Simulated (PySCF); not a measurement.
The group X on allyl-X is varied. Isolated molecules, 0 K electronic values unless said otherwise. One relaxed conformer stands for each flexible species; it need not be the lowest. Strings in code marks are SMILES.

The brightest of the four lowest singlets (TDA) from two functionals at the same geometries (B3LYP-D3(BJ)/def2-TZVP), both in PySCF: PBE-D3(BJ)/def2-TZVP and B3LYP-D3(BJ)/def2-TZVP. B3LYP has the VWN-RPA correlation part, as in Gaussian. Excitations are Tamm–Dancoff values on a coarser integration grid. The basis has no diffuse functions, so Rydberg states are missing or too high. The brightest of the four can be a different state in each functional or molecule, and a brighter one may lie above them, so a difference need not be the shift of one state.

| species | PBE-D3(BJ)/def2-TZVP (eV) | B3LYP-D3(BJ)/def2-TZVP (eV) |
|---|---|---|
| X = H (`C=CC`) | 7.91 | 7.97 |
| X = silyl (`C=CC[SiH3]` (C–C–C–Si torsion 106°)) | 6.70 | 7.02 |
| X = germyl (`[CH2]([GeH3])C=C` (C–C–C–Ge torsion 106°)) | 6.58 | 6.88 |
| X = fluoromethyl (`C=CCCF` (C–C–C–C torsion 116°, C–C–C–F torsion 176°)) | 6.86 | 7.62 |

Over these rows, drawn at random from the members with no instability flagged (it was tested for open shells, ions and some series alone), PBE minus B3LYP-D3(BJ): mean -0.36 eV, from -0.76 eV to -0.06 eV.
